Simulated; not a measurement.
Results of PBEsol (PAW) for CsCl-type TlBr.

Run with plane-wave cutoff 520 eV, 6×6×6 k mesh, scalar-relativistic PAW data made under PBE.

Cell (measured lattice):

TlBr is taken in the cubic space group Pm-3m (No. 221), the CsCl type structure, Pearson symbol cP2. Conventional cell: a = 3.980 Å, b = 3.980 Å, c = 3.980 Å, α = 90.00°, β = 90.00°, γ = 90.00°. Tl on 1a is coordinated by 8 Br at 3.447 Å (cubic). Br on 1b has 8 Tl at 3.447 Å (cubic). (Neighbours: up to the widest gap in distance over summed covalent radii, below 1.35, at either atom; cation-cation and far metal-metal contacts left out.)

Question: What does this level give for the elastic constant C12, Poisson ratio, polycrystal shear modulus (Hill average), elastic constant C11 and elastic constant C44?

Answer: 
- elastic constant C12 = 12.6 GPa
- Poisson ratio = 0.318
- polycrystal shear modulus (Hill average) = 8.54 GPa
- elastic constant C11 = 36.8 GPa
- elastic constant C44 = 6.75 GPa

Note: the cell isn't this level's own, so it is under some stress, which shifts stiffness and frequencies.

Elastic constants are with the ions relaxed.

Spin–orbit coupling is not included; it can shift volumes and moduli of such heavy elements.

The computed numbers hold no vibrational or temperature effects.

It cost around 23 core-seconds (rough) of CPU time.
